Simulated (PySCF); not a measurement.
Level of theory: B3LYP-D3(BJ)/def2-TZVP in PySCF. Gas-phase values, no solvent. One relaxed conformer stands for a flexible species; it need not be the lowest. B3LYP has the VWN-RPA correlation part, as in Gaussian. Delta-SCF ions had no search for a lower state. Excitations are Tamm–Dancoff values on a coarser integration grid. The basis has no diffuse functions, so Rydberg states are missing or too high.

Reference species (SMILES): `C=CC` (neutral, multiplicity 1).

| Item | Result |
|---|---|
| brightest of the four lowest singlets (TDA) | 7.97 eV |
| vertical ionisation energy (Delta-SCF) | 9.78 eV |
| T1 excitation (TDA) | 4.49 eV |
| HOMO | -7.15 eV |

Changed species: `C=CCC` (C–C–C–C torsion 120°) (X = methyl; the reference has X = H).

### Question
What does the change do to the brightest of the four lowest singlets (TDA), vertical ionisation energy (Delta-SCF), T1 excitation (TDA) and HOMO?

### Answer
the brightest of the four lowest singlets (TDA) decreases by 0.18 eV, to 7.79 eV; the vertical ionisation energy (Delta-SCF) falls by 0.14 eV, to 9.64 eV; the T1 excitation (TDA) is nearly the same; the HOMO hardly moves.
